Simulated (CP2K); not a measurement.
# PBE0-DH/aug-pcseg-1 (ngrids 4) run of NOF (SMILES O=NF)

What is the energy change on altering one bond length of NOF at PBE0-DH/aug-pcseg-1 (ngrids 4)? 

The calculation is run with CP2K 2026.2.

1 further run of the same task is left out (set aside as unsound or not needed). Runs told in other sessions of the task aren't counted.

## Step 1: The molecule

NOF: 3 atoms, total charge 0, spin state singlet. SMILES: `O=NF`. The shape is that of a PBE0-D4/def2-TZVP optimisation.

Bond lengths: O1–N2 1.127 Å, N2–F3 1.483 Å. Angles: O1–N2–F3 110.4°.

## Step 2: The energy at PBE0-DH/aug-pcseg-1 (ngrids 4)

molecule.xyz reads:

```xyz
3

O      0.868350     0.242970     0.504740
N      0.148930    -0.482540     0.029910
F     -1.017290     0.239580    -0.534650
```

mol.inp reads:

```
&force_eval
 method Quickstep
 &dft
  basis_set_file_name ./aug_pcseg_1.basis
  potential_file_name POTENTIAL
  ! Quickstep
  &qs
   method GAPW
   eps_default 1.0E-10
  &end qs
  &mgrid
   cutoff 320
   rel_cutoff 50
   ngrids 4
  &end mgrid
  &poisson
   periodic NONE
   poisson_solver MULTIPOLE
  &end poisson
  &scf
   scf_guess ATOMIC
   eps_scf 1.0E-06
   max_scf 40
   &ot
    minimizer DIIS
    preconditioner FULL_ALL
   &end ot
   &outer_scf
    eps_scf 1.0E-06
    max_scf 10
   &end outer_scf
  &end scf
  &xc
   &xc_functional
    &gga_x_pbe
     scale 0.5
    &end gga_x_pbe
    &gga_c_pbe
     scale 0.875
    &end gga_c_pbe
   &end xc_functional
   &hf
    fraction 0.5
    &screening
     eps_schwarz 1.0E-09
    &end screening
    &memory
     max_memory 1050
    &end memory
   &end hf
   ! correlation from orbitals
   &wf_correlation
    &mp2
     method DIRECT_CANONICAL
    &end mp2
    scale_s 0.125
    scale_t 0.125
    memory 900
   &end wf_correlation
  &end xc
  &print
   &moments
    periodic F
    reference COM
    max_moment 1
   &end moments
   &mo_cubes
    nlumo 5
    nhomo -1
    write_cube F
   &end mo_cubes
   &hirshfeld OFF
   &end hirshfeld
  &end print
 &end dft
 ! atoms, cell and kinds
 &subsys
  &cell
   abc 10.5 9.3 9.6
   periodic NONE
  &end cell
  &topology
   coord_file_name molecule.xyz
   coord_file_format XYZ
   &center_coordinates
   &end center_coordinates
  &end topology
  &kind O
   basis_set aug-pcseg-1
   potential ALL
  &end kind
  &kind N
   basis_set aug-pcseg-1
   potential ALL
  &end kind
  &kind F
   basis_set aug-pcseg-1
   potential ALL
  &end kind
 &end subsys
&end force_eval

&global
 project mol
 run_type ENERGY
 print_level MEDIUM
&end global
```

Run with:

```console
OMP_NUM_THREADS=1 cp2k.psmp -i mol.inp > mol.out 2>&1
```

Standard output:

```text
CP2K| version string:                                       CP2K version 2026.2
[...]
 GLOBAL| Method name                                                        CP2K
[...]
 GLOBAL| Run type                                                         ENERGY
[...]
 DFT| Spin restricted Kohn-Sham (RKS) calculation                            RKS
 DFT| Multiplicity                                                             1
[...]
 DFT| Charge                                                                   0
[...]
 FUNCTIONAL| GGA_X_PBE:
[...]
 FUNCTIONAL| GGA_C_PBE:
[...]
 QS| Method:                                                                GAPW
[...]
 QS| Density cutoff [a.u.]:                                                160.0
[...]
 QS| Relative density cutoff [a.u.]:                                        25.0
[...]
                             - Atoms:                                          3
[...]
                             - Spherical basis functions:                     69
[...]
 Number of electrons:                                                         24
[...]
     1 OT DIIS     0.15E+00    3.6     0.30646834      -218.8254975618 -2.19E+02
[...]
    10 OT DIIS     0.15E+00    1.0     0.00000035      -229.3200984121 -2.62E-10
  *** SCF run converged in    10 steps ***
[...]
  Overlap energy of the core charge distribution:               0.00000058888664
  Self energy of the core charge distribution:               -225.27308665585130
  Core Hamiltonian energy:                                    -18.76764263781716
  Hartree energy:                                              36.00028164253895
  Exchange-correlation energy:                                 -4.94977190290749
  Hartree-Fock Exchange energy:                               -12.32588996212146
[...]
                     Mulliken Population Analysis
 #  Atom  Element  Kind  Atomic population                           Net charge
       1     O        1          8.387575                             -0.387575
       2     N        2          6.117985                              0.882015
       3     F        3          9.494440                             -0.494440
 # Total charge                             24.000000                  0.000000
[...]
  Dipole moment [Debye]
    X=  0.1308491E+01 Y= -0.5133088E+00 Z=  0.6673159E+00  Total=      1.5559383
[...]
 WARNING : did not converge in ot_eigensolver
 number of iterations          299  exceeded maximum
 current gradient / target gradient   5.8162117261351327E-004  /    1.0000000000000001E-005
[...]
 HOMO - LUMO gap [eV] :    9.494250
[...]
 ENERGY| Total FORCE_EVAL ( QS ) energy [hartree]           -229.411314949232775
[...]
```

It took 57 s on 1 thread of Arm Neoverse V1, shared host; peak memory 0.68 GiB.

## Step 3: The distorted shape

molecule.xyz reads:

```xyz
3

O      0.985005     0.170738     0.561212
N      0.265585    -0.554772     0.086382
F     -1.017290     0.239580    -0.534650
```

job.inp reads:

```
&GLOBAL
  PROJECT job
  RUN_TYPE ENERGY
  PRINT_LEVEL MEDIUM
&END
&FORCE_EVAL
  METHOD QS
  &DFT
    BASIS_SET_FILE_NAME ./aug_pcseg_1.basis
    POTENTIAL_FILE_NAME POTENTIAL
    &QS
      METHOD GAPW
      EPS_DEFAULT 1.0E-10
    &END
    &MGRID
      CUTOFF 320
      REL_CUTOFF 50
      NGRIDS 4
    &END
    &POISSON
      PERIODIC NONE
      POISSON_SOLVER MULTIPOLE
    &END
    &SCF
      SCF_GUESS ATOMIC
      EPS_SCF 1.0E-06
      MAX_SCF 40
      &OT
        MINIMIZER DIIS
        PRECONDITIONER FULL_ALL
      &END
      &OUTER_SCF
        EPS_SCF 1.0E-06
        MAX_SCF 10
      &END
    &END
    &XC
      &XC_FUNCTIONAL
        &GGA_X_PBE
          SCALE 0.5
        &END
        &GGA_C_PBE
          SCALE 0.875
        &END
      &END
      &HF
        FRACTION 0.5
        &SCREENING
          EPS_SCHWARZ 1.0E-09
        &END
        &MEMORY
          MAX_MEMORY 1050
        &END
      &END
      &WF_CORRELATION
        &MP2
          METHOD DIRECT_CANONICAL
        &END
        SCALE_S 0.125
        SCALE_T 0.125
        MEMORY 900
      &END
    &END
    &PRINT
      &MOMENTS
        PERIODIC F
        REFERENCE COM
        MAX_MOMENT 1
      &END
      &MO_CUBES
        NLUMO 5
        NHOMO -1
        WRITE_CUBE F
      &END
      &HIRSHFELD OFF
      &END
    &END
  &END
  &SUBSYS
    &CELL
      ABC 10.6 9.4 9.7
      PERIODIC NONE
    &END
    &TOPOLOGY
      COORD_FILE_NAME molecule.xyz
      COORD_FILE_FORMAT XYZ
      &CENTER_COORDINATES
      &END
    &END
    &KIND O
      BASIS_SET aug-pcseg-1
      POTENTIAL ALL
    &END
    &KIND N
      BASIS_SET aug-pcseg-1
      POTENTIAL ALL
    &END
    &KIND F
      BASIS_SET aug-pcseg-1
      POTENTIAL ALL
    &END
  &END
&END
```

Run with:

```console
OMP_NUM_THREADS=1 cp2k.psmp -i job.inp -o job.out
```

Standard output:

```text
CP2K| version string:                                       CP2K version 2026.2
[...]
 GLOBAL| Method name                                                        CP2K
[...]
 GLOBAL| Run type                                                         ENERGY
[...]
 DFT| Spin restricted Kohn-Sham (RKS) calculation                            RKS
 DFT| Multiplicity                                                             1
[...]
 DFT| Charge                                                                   0
[...]
 FUNCTIONAL| GGA_X_PBE:
[...]
 FUNCTIONAL| GGA_C_PBE:
[...]
 QS| Method:                                                                GAPW
[...]
 QS| Density cutoff [a.u.]:                                                160.0
[...]
 QS| Relative density cutoff [a.u.]:                                        25.0
[...]
                             - Atoms:                                          3
[...]
                             - Spherical basis functions:                     69
[...]
 Number of electrons:                                                         24
[...]
     1 OT DIIS     0.15E+00    3.6     0.33301966      -217.9170038559 -2.18E+02
[...]
     7 OT DIIS     0.15E+00    1.0     0.00000067      -229.3124626374 -4.19E-10
  *** SCF run converged in     7 steps ***
[...]
  Overlap energy of the core charge distribution:               0.00000058888640
  Self energy of the core charge distribution:               -225.27308665585130
  Core Hamiltonian energy:                                    -18.97362207002767
  Hartree energy:                                              36.15584067945803
  Exchange-correlation energy:                                 -4.92743746434329
  Hartree-Fock Exchange energy:                               -12.29186364444735
[...]
                     Mulliken Population Analysis
 #  Atom  Element  Kind  Atomic population                           Net charge
       1     O        1          8.315623                             -0.315623
       2     N        2          6.183163                              0.816837
       3     F        3          9.501214                             -0.501214
 # Total charge                             24.000000                 -0.000000
[...]
  Dipole moment [Debye]
    X=  0.2268886E+01 Y= -0.8281546E+00 Z=  0.1163488E+01  Total=      2.6809305
[...]
 WARNING : did not converge in ot_eigensolver
 number of iterations          299  exceeded maximum
 current gradient / target gradient   5.6499240432942590E-004  /    1.0000000000000001E-005
[...]
 HOMO - LUMO gap [eV] :    8.945101
[...]
 ENERGY| Total FORCE_EVAL ( QS ) energy [hartree]           -229.407088976248644
[...]
```

Wall time 56 s (1 thread of Arm Neoverse V1, shared host); peak memory 0.68 GiB.

## Step 4: Summary of results

At PBE0-DH/aug-pcseg-1 (ngrids 4):

```
                                                         quantity          value
                                        first shape: total energy  -229.41131 Eh
                            first shape: dipole moment (SCF part)         1.56 D
                   first shape: HOMO energy (SCF part's orbitals)      -11.50 eV
                   first shape: LUMO energy (SCF part's orbitals)       -2.01 eV
                 first shape: HOMO–LUMO gap (SCF part's orbitals)        9.49 eV
                                    distorted shape: total energy  -229.40709 Eh
                        distorted shape: dipole moment (SCF part)         2.68 D
               distorted shape: HOMO energy (SCF part's orbitals)      -11.52 eV
               distorted shape: LUMO energy (SCF part's orbitals)       -2.58 eV
             distorted shape: HOMO–LUMO gap (SCF part's orbitals)        8.95 eV
energy change with the N2–F3 bond stretched from 1.483 to 1.632 Å       0.115 eV
```

In words: With the N2–F3 bond stretched from 1.483 to 1.632 Å the energy rises by 0.11 eV (2.7 kcal/mol). The first shape isn't relaxed at this level, so the change isn't measured from a minimum.
